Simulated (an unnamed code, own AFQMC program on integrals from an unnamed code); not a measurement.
# CH3Si (doublet): quantum Monte Carlo beside coupled cluster at distance Si1–C2 = 2.606 Å, cc-pVDZ, part 2 of 2

unnamed code, Gaussian basis, and an in-house AFQMC program on its integrals; all values are calculated; cc-pVDZ, frozen cores. The steps go on from the part before.

## 12. Phaseless AFQMC, CISD trial on UHF

It reads the integrals that the CCSD(T) run on this determinant wrote.

Command:

```console
$ afqmc ham --method phaseless --trial cisd --walkers 60 --populations 1 --least-time 40 --time-step 0.005 --steps-per-block 50 --equilibration-blocks 40 --max-blocks 300 --target-error 0.0008 --factor-cut 1e-05 --start spin_pure --seed 2778 --release-times 0.24,0.51,0.99,1.62,2.4 --release-step 0.03 --release-every 4 --taylor-order 6
```

What it wrote:

```text
orbitals 41  electrons 6 5  factors 301 of 444
reference energy -328.32031285 Eh
CCSD correlation -0.22443031 Eh in 22 cycles, weight of the determinant in the CISD state 0.7813
energy of the start -328.519781 Eh
 block  time / (1/Eh)  mean weight  energy / Eh
     1     0.250  1.0001  -328.528384
     2     0.500  0.9990  -328.535088
     3     0.750  0.9994  -328.539820
     4     1.000  1.0031  -328.545575
     5     1.250  0.9992  -328.547639
     6     1.500  1.0013  -328.547833
     7     1.750  0.9977  -328.552715
     8     2.000  1.0005  -328.551110
     9     2.250  0.9982  -328.551814
    10     2.500  0.9998  -328.552505
    11     2.750  0.9986  -328.552489
    16     4.000  1.0009  -328.547946
    21     5.250  1.0027  -328.549776
    26     6.500  1.0006  -328.554054
    31     7.750  1.0004  -328.551427
    36     9.000  1.0017  -328.552866
    41    10.250  0.9994  -328.545860
    46    11.500  1.0004  -328.556990
    51    12.750  1.0017  -328.557672
    56    14.000  0.9982  -328.562520
    61    15.250  0.9995  -328.547873
    66    16.500  0.9994  -328.553185
    71    17.750  1.0010  -328.565149
    76    19.000  1.0009  -328.553020
    81    20.250  1.0010  -328.551765
    86    21.500  1.0000  -328.552338
    91    22.750  1.0008  -328.548146
    96    24.000  1.0018  -328.559736
   101    25.250  0.9998  -328.566568
   106    26.500  1.0008  -328.546133
   111    27.750  0.9997  -328.553223
   116    29.000  1.0000  -328.559491
   121    30.250  1.0004  -328.539872
   126    31.500  0.9997  -328.550498
   131    32.750  1.0027  -328.553471
   136    34.000  0.9992  -328.549283
   141    35.250  0.9981  -328.557641
   146    36.500  0.9999  -328.550664
   151    37.750  0.9974  -328.549581
   156    39.000  0.9987  -328.552015
   161    40.250  1.0000  -328.551683
   166    41.500  0.9991  -328.554965
   171    42.750  1.0015  -328.548757
   176    44.000  0.9979  -328.548290
   181    45.250  1.0030  -328.560747
   186    46.500  0.9984  -328.553387
   191    47.750  0.9998  -328.558836
   196    49.000  0.9991  -328.552380
blocks merged  error / Eh  count
     1  0.000389  160
     2  0.000491  80
     4  0.000620  40
     8  0.000728  20
    16  0.000721  10
released: time / (1/Eh)  energy / Eh  error  mean overlap
  0.24  -328.555304  0.000746  0.9916
  0.51  -328.555518  0.000725  0.9832
  0.99  -328.554565  0.000691  0.9924
  1.62  -328.555252  0.001054  0.9558
  2.40  -328.555931  0.001374  0.9195
energy -328.553975 +/- 0.000728 Eh
```

Energy -8940.4091 ± 0.0198 eV. Caveats: constraint bias not in the error.

## 13. Phaseless AFQMC, single-determinant trial on UHF

It reads the integrals that the CCSD(T) run on this determinant wrote.

Command:

```console
$ afqmc ham --method phaseless --trial hf --walkers 120 --populations 1 --least-time 40 --time-step 0.005 --steps-per-block 20 --equilibration-blocks 160 --max-blocks 600 --target-error 0.0024000000000000002 --factor-cut 1e-05 --start spin_pure --seed 9056 --taylor-order 6
```

What it wrote:

```text
orbitals 41  electrons 6 5  factors 301 of 444
reference energy -328.32031285 Eh
CCSD correlation -0.22443031 Eh in 22 cycles, weight of the determinant in the CISD state 0.7813
energy of the start -328.330950 Eh
 block  time / (1/Eh)  mean weight  energy / Eh
     1     0.100  1.0014  -328.368188
     2     0.200  1.0013  -328.396755
     3     0.300  1.0024  -328.424203
     4     0.400  1.0012  -328.442902
     5     0.500  1.0015  -328.453460
     6     0.600  1.0012  -328.468574
     7     0.700  1.0007  -328.480626
     8     0.800  1.0009  -328.492379
     9     0.900  0.9990  -328.491735
    10     1.000  0.9999  -328.494050
    15     1.500  1.0009  -328.517734
    29     2.900  0.9977  -328.553876
    43     4.300  0.9992  -328.555388
    57     5.700  1.0010  -328.558387
    71     7.100  1.0022  -328.593590
    85     8.500  0.9999  -328.561060
    99     9.900  1.0002  -328.565274
   113    11.300  1.0005  -328.547756
   127    12.700  1.0001  -328.542695
   141    14.100  1.0009  -328.550635
   155    15.500  1.0008  -328.537574
   169    16.900  1.0006  -328.554498
   183    18.300  0.9993  -328.561743
   197    19.700  1.0011  -328.540673
   211    21.100  1.0001  -328.562344
   225    22.500  0.9992  -328.542504
   239    23.900  0.9985  -328.535641
   253    25.300  1.0005  -328.563284
   267    26.700  0.9987  -328.545396
   281    28.100  1.0015  -328.541274
   295    29.500  1.0003  -328.552426
   309    30.900  1.0001  -328.566429
   323    32.300  0.9985  -328.547243
   337    33.700  1.0007  -328.551129
   351    35.100  1.0001  -328.554249
   365    36.500  0.9999  -328.543209
   379    37.900  0.9981  -328.541196
   393    39.300  0.9925  -328.542597
   407    40.700  0.9989  -328.535305
   421    42.100  0.9995  -328.523277
   435    43.500  1.0002  -328.535675
   449    44.900  0.9995  -328.556983
   463    46.300  1.0020  -328.561054
   477    47.700  0.9986  -328.534646
   491    49.100  1.0000  -328.530843
   505    50.500  1.0019  -328.546934
   519    51.900  0.9995  -328.558066
   533    53.300  1.0012  -328.525937
   547    54.700  0.9972  -328.543702
blocks merged  error / Eh  count
     1  0.000600  400
     2  0.000763  200
     4  0.000940  100
     8  0.001153  50
    16  0.001127  25
    32  0.001242  12
energy -328.549220 +/- 0.001153 Eh
```

Energy -8940.2797 ± 0.0314 eV. Caveats: constraint bias not in the error.

## 14. AFQMC on the ladder

On the ROHF determinant, counted from CCSD(T) (a yardstick, not exact):

| level | energy (eV) | from CCSD(T) (kcal/mol) | statistical error (kcal/mol) |
| --- | --- | --- | --- |
| HF | -8933.6347 | +155.35 |  |
| MP2 | -8938.7042 | +38.45 |  |
| CCSD | -8940.1625 | +4.82 |  |
| CCSD(T) | -8940.3714 | 0.00 |  |
| Phaseless AFQMC, CISD trial, step 0.005, 60 walkers | -8940.3851 | -0.32 | 0.36 |
| Phaseless AFQMC, single-determinant trial, step 0.005, 120 walkers | -8940.2019 | +3.91 | 1.41 |

On the UHF determinant, counted from CCSD(T) (a yardstick, not exact):

| level | energy (eV) | from CCSD(T) (kcal/mol) | statistical error (kcal/mol) |
| --- | --- | --- | --- |
| HF | -8934.0508 | +145.23 |  |
| MP2 | -8938.5082 | +42.44 |  |
| CCSD | -8940.1579 | +4.40 |  |
| CCSD(T) | -8940.3488 | 0.00 |  |
| Phaseless AFQMC, CISD trial, step 0.005, 60 walkers | -8940.4091 | -1.39 | 0.46 |
| Phaseless AFQMC, single-determinant trial, step 0.005, 120 walkers | -8940.2797 | +1.59 | 0.72 |

The functionals' totals stand on their own zeros and serve differences with other points: PBE -8950.240 eV; r2SCAN -8954.533 eV; PBE0 -8951.144 eV; B3LYP -8956.715 eV; wB97M-V -8954.548 eV; B2PLYP -8951.194 eV.

## 15. Outcome

What follows sums up all 2 parts.

| quantity | value |
| --- | --- |
| Phaseless AFQMC, CISD trial on ROHF from CCSD(T) | -0.32 ± 0.36 kcal/mol |
| Phaseless AFQMC, single-determinant trial on ROHF from CCSD(T) | +3.91 ± 1.41 kcal/mol |
| Phaseless AFQMC, CISD trial on UHF from CCSD(T) | -1.39 ± 0.46 kcal/mol |
| Phaseless AFQMC, single-determinant trial on UHF from CCSD(T) | +1.59 ± 0.72 kcal/mol |

On ROHF the phaseless walk with the CISD trial lies -0.32 kcal/mol from CCSD(T), within three error bars. On UHF the phaseless walk with the CISD trial lies -1.39 kcal/mol from CCSD(T), 3 times its error bar. Error bars are statistical and leave out the constraint, the time step and what remains of the start.
